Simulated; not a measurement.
## Nudged elastic band run: BH$_{4}$O

Input:

```yaml
crystal:
  periodic: [false, false, false]
  atoms:
    - { symbol: B, position_ang: [0.05736, -0.069851, -0.300334] }
    - { symbol: H, position_ang: [0.110452, -0.090534, 0.901301] }
    - { symbol: H, position_ang: [1.010526, 0.178545, -0.981488] }
    - { symbol: O, position_ang: [-1.09018, -0.328449, -0.948659] }
    - { symbol: H, position_ang: [-1.821065, -0.531458, -0.368019] }
    - { symbol: H, position_ang: [-0.188491, -0.004953, 3.740698] }
magnetization:
  spin_polarized: true
  initial_magnetization: 1
basis:
  gaussian: { orbitals: cc-pVDZ }
hamiltonian:
  xc: { name: BHLYP }
neb:
  order_check: false
  images: 5
  f_tol: 0.05
  max_iterations: 60
  final_atoms:
    - { symbol: B, position_ang: [-0.10114345, -0.10293771, -0.57207173] }
    - { symbol: H, position_ang: [0.11322105, -0.0094772, 2.57796929] }
    - { symbol: H, position_ang: [0.97367408, 0.16584308, -1.04030113] }
    - { symbol: O, position_ang: [-1.14208414, -0.36406419, -1.35935441] }
    - { symbol: H, position_ang: [-1.95235692, -0.56589625, -0.89191088] }
    - { symbol: H, position_ang: [0.18729139, 0.02983227, 3.32916785] }
  initial_path:
    images:
      - { positions_ang: [[0.05736, -0.069851, -0.300334], [0.110452, -0.090534, 0.901301], [1.010526, 0.178545, -0.981488], [-1.09018, -0.328449, -0.948659], [-1.821065, -0.531458, -0.368019], [-0.188491, -0.004953, 3.740698]] }
      - { positions_ang: [[0.03852935, -0.0466168, -0.1999706], [0.07383138, -0.06278412, 1.0811135], [1.017506, 0.11799815, -0.85234761], [-1.13347863, -0.21552219, -0.86725139], [-1.79226039, -0.63245915, -0.41208579], [-0.12552571, -0.00731589, 3.29404089]] }
      - { positions_ang: [[0.0196987, -0.02338259, -0.0996072], [0.03721076, -0.03503424, 1.26092599], [1.024486, 0.0574513, -0.72320721], [-1.17677726, -0.10259539, -0.78584378], [-1.76345578, -0.7334603, -0.45615258], [-0.06256043, -0.00967878, 2.84738379]] }
      - { positions_ang: [[0.00086805, -0.00014839, 0.0007562], [0.00059014, -0.00728436, 1.44073849], [1.031466, -0.00309555, -0.59406682], [-1.22007589, 0.01033142, -0.70443618], [-1.73465117, -0.83446146, -0.50021937], [0.00040486, -0.01204167, 2.40072668]] }
      - { positions_ang: [[-0.03313578, -0.0344115, -0.19018644], [0.03813377, -0.0080153, 1.81981542], [1.01220203, 0.05321733, -0.74281159], [-1.19407864, -0.11446712, -0.92274225], [-1.80721975, -0.74493972, -0.63078321], [0.06270037, 0.00191631, 2.71020707]] }
      - { positions_ang: [[-0.06713962, -0.0686746, -0.38112909], [0.07567741, -0.00874625, 2.19889236], [0.99293806, 0.1095302, -0.89155636], [-1.16808139, -0.23926565, -1.14104833], [-1.87978834, -0.65541799, -0.76134704], [0.12499588, 0.01587429, 3.01968746]] }
      - { positions_ang: [[-0.10114345, -0.10293771, -0.57207173], [0.11322105, -0.0094772, 2.57796929], [0.97367408, 0.16584308, -1.04030113], [-1.14208414, -0.36406419, -1.35935441], [-1.95235692, -0.56589625, -0.89191088], [0.18729139, 0.02983227, 3.32916785]] }
```

Run as:

```bash
$ dft run input.yaml --threads 1 --pin off --max-ram 2048MiB --backend cpu --events-out ev --progress --plain --runs-dir out
```

Output, in part (warnings, iteration lines, the closing report on the highest movable image, with atoms numbered from 0):

```
NEB end point (image 0): max|allowed force component| = 1.982e-2 eV/Å (the criterion of neb.relax_end_points is 1.000e-2)
NEB end point (image 6): max|allowed force component| = 2.291e-2 eV/Å (the criterion of neb.relax_end_points is 1.000e-2)
NEB iter   1: max|band force component| = 3.312e0 eV/Å  barrier→ = 1.0286 eV  barrier← = 0.9587 eV  Δτ_max = 0.1938 Å  (198 SCF iters)
NEB iter   2: max|band force component| = 1.571e0 eV/Å  barrier→ = 0.7408 eV  barrier← = 0.6709 eV  Δτ_max = 0.2000 Å  (186 SCF iters)
NEB iter   3: max|band force component| = 2.281e0 eV/Å  barrier→ = 0.5992 eV  barrier← = 0.5293 eV  Δτ_max = 0.1015 Å  (167 SCF iters)
NEB iter   4: max|band force component| = 9.125e-1 eV/Å  barrier→ = 0.4453 eV  barrier← = 0.3754 eV  Δτ_max = 0.1018 Å  (163 SCF iters)
NEB iter   5: max|band force component| = 7.553e-1 eV/Å  barrier→ = 0.3713 eV  barrier← = 0.3014 eV  Δτ_max = 0.1479 Å  (163 SCF iters)
NEB iter   6: max|band force component| = 1.055e0 eV/Å  barrier→ = 0.2928 eV  barrier← = 0.2229 eV  Δτ_max = 0.0738 Å  (160 SCF iters)
NEB iter   7: max|band force component| = 5.230e-1 eV/Å  barrier→ = 0.2525 eV  barrier← = 0.1826 eV  CI = image 3  Δτ_max = 0.1447 Å  (166 SCF iters)
NEB iter   8: max|band force component| = 6.116e-1 eV/Å  barrier→ = 0.3503 eV  barrier← = 0.2804 eV  CI = image 3  Δτ_max = 0.1255 Å  (166 SCF iters)
NEB iter   9: max|band force component| = 5.250e-1 eV/Å  barrier→ = 0.4294 eV  barrier← = 0.3595 eV  CI = image 3  Δτ_max = 0.1959 Å  (161 SCF iters)
NEB iter  10: max|band force component| = 1.573e0 eV/Å  barrier→ = 0.5820 eV  barrier← = 0.5121 eV  CI = image 3  Δτ_max = 0.1019 Å  (166 SCF iters)
NEB iter  11: max|band force component| = 1.058e0 eV/Å  barrier→ = 0.4691 eV  barrier← = 0.3992 eV  CI = image 3  Δτ_max = 0.1514 Å  (162 SCF iters)
NEB iter  12: max|band force component| = 4.853e-1 eV/Å  barrier→ = 0.4245 eV  barrier← = 0.3546 eV  CI = image 3  Δτ_max = 0.0659 Å  (164 SCF iters)
NEB iter  13: max|band force component| = 2.063e-1 eV/Å  barrier→ = 0.4460 eV  barrier← = 0.3761 eV  CI = image 3  Δτ_max = 0.0754 Å  (150 SCF iters)
NEB iter  14: max|band force component| = 1.089e-1 eV/Å  barrier→ = 0.4431 eV  barrier← = 0.3732 eV  CI = image 3  Δτ_max = 0.0957 Å  (159 SCF iters)
NEB iter  15: max|band force component| = 1.220e-1 eV/Å  barrier→ = 0.4413 eV  barrier← = 0.3714 eV  CI = image 3  Δτ_max = 0.0481 Å  (154 SCF iters)
NEB iter  16: max|band force component| = 9.767e-2 eV/Å  barrier→ = 0.4373 eV  barrier← = 0.3674 eV  CI = image 3  Δτ_max = 0.0494 Å  (153 SCF iters)
NEB iter  17: max|band force component| = 1.041e-1 eV/Å  barrier→ = 0.4353 eV  barrier← = 0.3654 eV  CI = image 3  Δτ_max = 0.0242 Å  (166 SCF iters)
NEB iter  18: max|band force component| = 6.522e-2 eV/Å  barrier→ = 0.4323 eV  barrier← = 0.3624 eV  CI = image 3  Δτ_max = 0.0241 Å  (147 SCF iters)
NEB iter  19: max|band force component| = 1.876e-1 eV/Å  barrier→ = 0.4301 eV  barrier← = 0.3602 eV  CI = image 3  Δτ_max = 0.0121 Å  (154 SCF iters)
NEB iter  20: max|band force component| = 5.926e-2 eV/Å  barrier→ = 0.4291 eV  barrier← = 0.3592 eV  CI = image 3  Δτ_max = 0.0242 Å  (140 SCF iters)
NEB iter  21: max|band force component| = 6.027e-2 eV/Å  barrier→ = 0.4270 eV  barrier← = 0.3571 eV  CI = image 3  Δτ_max = 0.0121 Å  (155 SCF iters)
NEB iter  22: max|band force component| = 3.856e-2 eV/Å  barrier→ = 0.4261 eV  barrier← = 0.3562 eV  CI = image 3  Δτ_max = 0.0120 Å  (134 SCF iters)
NEB iter  23: max|band force component| = 3.870e-2 eV/Å  barrier→ = 0.4251 eV  barrier← = 0.3552 eV  CI = image 3  Δτ_max = 0.0240 Å  (28 SCF iters)
NEB iter  24: max|band force component| = 6.351e-2 eV/Å  barrier→ = 0.4233 eV  barrier← = 0.3534 eV  CI = image 3  Δτ_max = 0.0493 Å  (35 SCF iters)
NEB iter  25: max|band force component| = 5.933e-2 eV/Å  barrier→ = 0.4201 eV  barrier← = 0.3502 eV  CI = image 3  Δτ_max = 0.0493 Å  (156 SCF iters)
NEB iter  26: max|band force component| = 9.917e-2 eV/Å  barrier→ = 0.4181 eV  barrier← = 0.3482 eV  CI = image 3  Δτ_max = 0.0244 Å  (156 SCF iters)
NEB iter  27: max|band force component| = 5.376e-1 eV/Å  barrier→ = 0.4175 eV  barrier← = 0.3476 eV  CI = image 3  Δτ_max = 0.0121 Å  (157 SCF iters)
NEB iter  28: max|band force component| = 1.115e-1 eV/Å  barrier→ = 0.4170 eV  barrier← = 0.3471 eV  CI = image 3  Δτ_max = 0.0242 Å  (140 SCF iters)
NEB iter  29: max|band force component| = 6.743e-1 eV/Å  barrier→ = 0.4177 eV  barrier← = 0.3478 eV  CI = image 3  Δτ_max = 0.0121 Å  (162 SCF iters)
NEB iter  30: max|band force component| = 3.154e-1 eV/Å  barrier→ = 0.4169 eV  barrier← = 0.3470 eV  CI = image 3  Δτ_max = 0.0241 Å  (150 SCF iters)
NEB iter  31: max|band force component| = 5.773e-2 eV/Å  barrier→ = 0.4168 eV  barrier← = 0.3469 eV  CI = image 3  Δτ_max = 0.0476 Å  (155 SCF iters)
NEB iter  32: max|band force component| = 1.500e-1 eV/Å  barrier→ = 0.4168 eV  barrier← = 0.3469 eV  CI = image 3  Δτ_max = 0.0241 Å  (145 SCF iters)
NEB iter  33: max|band force component| = 1.136e-1 eV/Å  barrier→ = 0.4168 eV  barrier← = 0.3469 eV  CI = image 3  Δτ_max = 0.0243 Å  (142 SCF iters)
NEB iter  34: max|band force component| = 5.190e-2 eV/Å  barrier→ = 0.4168 eV  barrier← = 0.3469 eV  CI = image 3  Δτ_max = 0.0488 Å  (138 SCF iters)
NEB iter  35: max|band force component| = 5.468e-2 eV/Å  barrier→ = 0.4168 eV  barrier← = 0.3469 eV  CI = image 3  Δτ_max = 0.0243 Å  (142 SCF iters)
NEB iter  36: max|band force component| = 1.034e-1 eV/Å  barrier→ = 0.4168 eV  barrier← = 0.3469 eV  CI = image 3  Δτ_max = 0.0121 Å  (144 SCF iters)
NEB iter  37: max|band force component| = 5.830e-2 eV/Å  barrier→ = 0.4168 eV  barrier← = 0.3469 eV  CI = image 3  Δτ_max = 0.0121 Å  (143 SCF iters)
NEB iter  38: max|band force component| = 2.980e-2 eV/Å  barrier→ = 0.4168 eV  barrier← = 0.3469 eV  CI = image 3  Δτ_max = 0.0000 Å  (281 SCF iters)
Total energy: -2784.86063572 eV, -102.3417407164 hartree
Atom 0 at     0.093304    -0.054955    -0.102590 Å, force     0.003763    -0.001869     0.004106 eV/Å
Atom 1 at    -0.022444    -0.042753     1.445991 Å, force    -0.001036     0.001466     0.001808 eV/Å
Atom 2 at     1.095430     0.160505    -0.723798 Å, force     0.000199     0.000849     0.000524 eV/Å
Atom 3 at    -1.040469    -0.337014    -0.739214 Å, force    -0.004010     0.000236    -0.004525 eV/Å
Atom 4 at    -1.789858    -0.495181    -0.164570 Å, force    -0.000335    -0.000411     0.001190 eV/Å
Atom 5 at    -0.257361    -0.077303     2.327679 Å, force     0.001419    -0.000272    -0.003104 eV/Å
Dipole moment:    -0.247161    -0.057661    -0.037957 e Å
```

It converged. The band force fell under the threshold earlier too, but the program's further tests of the path sent the band on. A vibrational analysis at the climbing image gives one clearly imaginary mode, 1073i cm⁻¹: a first-order saddle point.

Final band (atoms are numbered from 1 in the order of the input):

| image | path coordinate (Å) | energy (eV) | B1–H2 (Å) | H2–H6 (Å) |
| --- | --- | --- | --- | --- |
| 0 | 0.00 | 0.00 | 1.20 | 2.86 |
| 1 | 0.81 | 0.00 | 1.20 | 2.86 |
| 2 | 1.62 | 0.03 | 1.21 | 2.00 |
| 3 | 2.43 | 0.42 | 1.55 | 0.91 |
| 4 | 3.25 | 0.13 | 2.37 | 0.76 |
| 5 | 4.06 | 0.08 | 2.93 | 0.76 |
| 6 | 4.88 | 0.07 | 3.16 | 0.76 |

The run took 4 min on 1 thread of Arm Neoverse V2, with other jobs on the host, peak memory 0.094 GiB.
